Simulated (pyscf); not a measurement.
Structures and frequencies: ωB97X-D3(BJ)/def2-SVP in PySCF.

**Question.** Estimate by transition-state theory the rate constant of H₂N–SiH•–F (SMILES N[SiH]F) + H₂ (SMILES [H][H]) -> H₂N–SiH₂–F (SMILES N[SiH2]F) + H• (SMILES [H]) (doublet surface; H–H broken, H–Si formed) at 298 K, with ωB97M-D3(BJ)/def2-TZVP energies (ideal gas, 1 atm, RRHO with modes under 100 cm⁻¹ raised to 100, one conformer, R ln 2 for chiral ones without a mode under 150 cm⁻¹; no tunnelling).

**Answer.** The electronic barrier is 12.9 kcal/mol and the thermal terms add +5.5, so ΔG‡ = 18.4 kcal/mol. With k_BT/h = 6.21e+12 s⁻¹ and RT = 0.592 kcal/mol, and a volume of 4.06e-20 cm³ per molecule at 1 atm, k = 8.3e-21 cm³ molecule⁻¹ s⁻¹. Wigner's tunnelling factor for 1117i cm⁻¹ would be 2.21, likely too low at so high a frequency. A shift of 1 kcal/mol in the barrier changes k by a factor 5.4. This is the saddle that the search found; another between the same sides may lie lower. The angle at the transferred H is 176°.
